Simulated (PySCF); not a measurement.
# From one method to the next for AlSi (quartet)

Aim: see what other levels and later steps give for AlSi (quartet).

The runs use PySCF 2.14.0; each script names its method and basis.

6 further runs of the same task are left out: 6 that didn't finish.

## 1. The system as given

AlSi (quartet): 2 atoms, charge 0, spin multiplicity 4.

Bond lengths: Al1–Si2 2.310 Å.

## 2. The run that the others are compared with

Contents of input.py:

```python
from pyscf import gto, scf, ci

mol = gto.M(
    atom='Al 0 0 0; Si 0 0 2.31',
    basis='crenbl',
    ecp={'Al': 'crenbl', 'Si': 'crenbl'},
    charge=0,
    spin=3,
    symmetry=True,
    verbose=4,
)
mf = scf.ROHF(mol)
mf.kernel()
ci.CISD(mf).kernel()
mf.dip_moment()
print('orbital energies (hartree):', mf.mo_energy[..., max(0, mol.nelec[1]-3):mol.nelec[0]+3].round(4))
```

On the command line:

```bash
> OMP_NUM_THREADS=1 python input.py
```

The log of the run:

```text
PySCF version 2.14.0

[INPUT] verbose = 4
[INPUT] num. atoms = 2
[INPUT] num. electrons = 7
[INPUT] charge = 0
[INPUT] spin (= nelec alpha-beta = 2S) = 3
[INPUT] symmetry True subgroup None
[INPUT] Mole.unit = angstrom
[INPUT] Symbol           X                Y                Z      unit          X                Y                Z       unit  Magmom
[INPUT]  1 Al     0.000000000000   0.000000000000   0.000000000000 AA    0.000000000000   0.000000000000   0.000000000000 Bohr   0.0
[INPUT]  2 Si     0.000000000000   0.000000000000   2.310000000000 AA    0.000000000000   0.000000000000   4.365267347745 Bohr   0.0

nuclear repulsion = 2.74897252425974
point group symmetry = Coov
symmetry origin: [0.         0.         2.26347196]
symmetry axis x: [1. 0. 0.]
symmetry axis y: [0. 1. 0.]
symmetry axis z: [0. 0. 1.]
num. orbitals of irrep A1 = 16
num. orbitals of irrep E1x = 8
num. orbitals of irrep E1y = 8
number of shells = 16
number of NR pGTOs = 32
number of NR cGTOs = 32
basis = crenbl
ecp = {'Al': 'crenbl', 'Si': 'crenbl'}

******** <class 'pyscf.scf.hf_symm.SymAdaptedROHF'> ********
method = SymAdaptedROHF
initial guess = minao
damping factor = 0
level_shift factor = 0
DIIS = <class 'pyscf.scf.diis.CDIIS'>
diis_start_cycle = 1
diis_space = 8
diis_damp = 0
SCF conv_tol = 1e-09
SCF conv_tol_grad = None
SCF max_cycles = 50
direct_scf = True
direct_scf_tol = 1e-13
num. doubly occ = 2  num. singly occ = 3
Freeze 0 electrons in irreps []
    7 free electrons in irreps A1 E1x E1y
Set gradient conv threshold to 3.16228e-05
init E= 0.573128683871656
HOMO (A1) = -0.0928050461181402  LUMO (E1y) = 0.0360426141971787
cycle= 1 E= -5.56760613079154  delta_E= -6.14  |g|= 0.281  |ddm|=  1.6
HOMO (E1y) = -0.153186250207014  LUMO (E1y) = 0.0434950632245598
cycle= 2 E= -5.5839376043351  delta_E= -0.0163  |g|= 0.0215  |ddm|= 0.311
HOMO (E1y) = -0.127279581018307  LUMO (E1y) = 0.0578097813515997
cycle= 3 E= -5.58523630484055  delta_E= -0.0013  |g|= 0.0103  |ddm|= 0.0735
HOMO (E1y) = -0.130368443539068  LUMO (E1y) = 0.0557027722320967
cycle= 4 E= -5.58595409129532  delta_E= -0.000718  |g|= 0.0088  |ddm|= 0.0501
HOMO (E1y) = -0.128020402155391  LUMO (E1y) = 0.0540168783097267
cycle= 5 E= -5.58664226846521  delta_E= -0.000688  |g|= 0.00755  |ddm|= 0.0594
HOMO (E1y) = -0.127419572626996  LUMO (E1y) = 0.0539135432658951
cycle= 6 E= -5.58718504449894  delta_E= -0.000543  |g|= 0.00564  |ddm|= 0.069
HOMO (E1y) = -0.127090808445824  LUMO (E1y) = 0.0529432265633587
cycle= 7 E= -5.58762311865861  delta_E= -0.000438  |g|= 0.00227  |ddm|= 0.109
HOMO (E1y) = -0.127324153317263  LUMO (E1y) = 0.0533937113276438
cycle= 8 E= -5.58766414427435  delta_E= -4.1e-05  |g|= 0.00101  |ddm|= 0.0488
HOMO (E1y) = -0.127163247385965  LUMO (E1y) = 0.0533466879015501
cycle= 9 E= -5.58766779101962  delta_E= -3.65e-06  |g|= 0.000366  |ddm|= 0.0119
HOMO (E1y) = -0.127073749875313  LUMO (E1y) = 0.053290311962786
cycle= 10 E= -5.58766787482606  delta_E= -8.38e-08  |g|= 0.000262  |ddm|= 0.00559
HOMO (E1y) = -0.127053822135314  LUMO (E1y) = 0.0532995640284801
cycle= 11 E= -5.5876682185465  delta_E= -3.44e-07  |g|= 2.37e-05  |ddm|= 0.00344
HOMO (E1y) = -0.127056984081805  LUMO (E1y) = 0.0532965592585821
cycle= 12 E= -5.58766822018863  delta_E= -1.64e-09  |g|= 9.01e-06  |ddm|= 0.000337
HOMO (E1y) = -0.127056823793987  LUMO (E1y) = 0.0532964231570074
cycle= 13 E= -5.58766822066353  delta_E= -4.75e-10  |g|= 4.77e-07  |ddm|= 0.000128
HOMO (E1y) = -0.127057000980986  LUMO (E1y) = 0.0532964648050081
Extra cycle  E= -5.58766822066428  delta_E= -7.53e-13  |g|= 2.14e-07  |ddm|= 2.21e-06
converged SCF energy = -5.58766822066428

WARN: RCISD method does not support ROHF method. ROHF object is converted to UHF object and UCISD method is called.

******** <class 'pyscf.ci.ucisd.UCISD'> ********
CISD nocc = (np.int64(5), np.int64(2)), nmo = (32, 32)
max_cycle = 50
direct = 0
conv_tol = 1e-09
max_cycle = 50
max_space = 12
lindep = 0
nroots = 1
Init t2, MP2 energy = -0.050437846900375
UCISD converged
E(UCISD) = -5.660103977288967  E_corr = -0.07243575662468515
Dipole moment(X, Y, Z, Debye):  0.00000,  0.00000, -1.35470
orbital energies (hartree): [-0.616  -0.3689 -0.1408 -0.1271 -0.1271  0.0533  0.0533  0.1338]
```

Wall time 0.99 s (1 thread of Intel Xeon Platinum 8488C, shared host); peak memory 0.16 GiB.

It gives: E(SCF) = -5.587668 Eh, 13 cycles, E(CISD) − E(SCF) = -0.07244 Eh, μ = 1.35 D (of the SCF density).

The bond length is a typed value, not an optimised one. The quartet is typed in the script; nothing here shows that it is the ground state.

[end of part 1 of 3]
